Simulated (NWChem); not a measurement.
A series in which one site is exchanged, each optimised at PBE0/def2-SVP with NWChem, gas phase unless a solvent is named. This build's default masses of Se (78.918 u) and Br (79.917 u) are each other's, which moves their modes by up to 0.6 %.

A: C=C=C (C$_{3}$H$_{4}$; site = H)
B: C=C=CBr (C$_{3}$H$_{3}$Br; site = Br)
C: C(=C=C)Cl (C3H3Cl; site = Cl)
D: C=C=CF (C3H3F; site = F)

```json
[
 {"quantity": "dipole (D), PBE0/def2-SVP", "A": "0.00", "B": "1.57", "C": "1.60", "D": "___"},
 {"quantity": "orbital gap (eV), PBE0/def2-SVP", "A": "8.10", "B": "6.28", "C": "6.68", "D": "___"},
 {"quantity": "highest harmonic frequency (cm⁻¹), PBE0/def2-SVP", "A": "3245", "B": "3240", "C": "3237", "D": "___"},
 {"quantity": "static polarisability, CAM-B3LYP/def2-SVPD (bohr³)", "A": "40.1", "B": "62.8", "C": "54.7", "D": "___"},
 {"quantity": "lowest singlet excitation, CAM-B3LYP/def2-SVPD, TDA (eV)", "A": "5.99", "B": "4.70", "C": "4.97", "D": "4.97"}
]
```

**Question.** Complete the blanks.

**Answer.** 
- dipole (D), PBE0/def2-SVP, D: 1.61
- orbital gap (eV), PBE0/def2-SVP, D: 6.90
- highest harmonic frequency (cm⁻¹), PBE0/def2-SVP, D: 3228
- static polarisability, CAM-B3LYP/def2-SVPD (bohr³), D: 40.4
